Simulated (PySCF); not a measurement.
Wall times of GIAO shielding runs at PBE0/pcSseg-1 with PySCF (density fitting, gas phase, population analyses included), each on 1 thread of an Arm Neoverse V1, shared host:

```tsv
SMILES	atoms	basis functions	SCF cycles	wall time (s)
C=S	4	51	11	2.5
Fc1cnn[n-]1	7	107	14	7.1
N#CCOC(=O)[O-]	9	129	15	13
O=[P@@H]1C(F)=C1C(F)(F)F	10	165	15	23
CCCC[NH2+]C	20	172	12	20
C=COC(=O)/C=C/C	16	176	14	21
CCOc1ccco1	16	176	14	22
FC(F)(F)C=C=C[SiH](Cl)Cl	13	206	14	42
Cc1cn(C2CC2)c(F)p1	19	222	14	44
```

(1) How does the time grow with the number of basis functions N?

(2) Estimate size and time for `COC1=CC=C/C1=C/Cl`, `P[SiH](P)Cl`, `FP([SiH3])[SiH3]`, `COCc1ccoc1`.

Results:

(1) A log–log fit gives t ∝ N^2.0 over this range; fixed costs weigh on the small cases, and a shared host adds scatter.

(2) COC1=CC=C/C1=C/Cl: 195 functions, 39 s measured (the fit gives 29 s); P[SiH](P)Cl: 121 functions, 12 s measured (the fit gives 12 s); FP([SiH3])[SiH3]: 119 functions, 13 s measured (the fit gives 11 s); COCc1ccoc1: 176 functions, 21 s measured (the fit gives 24 s).
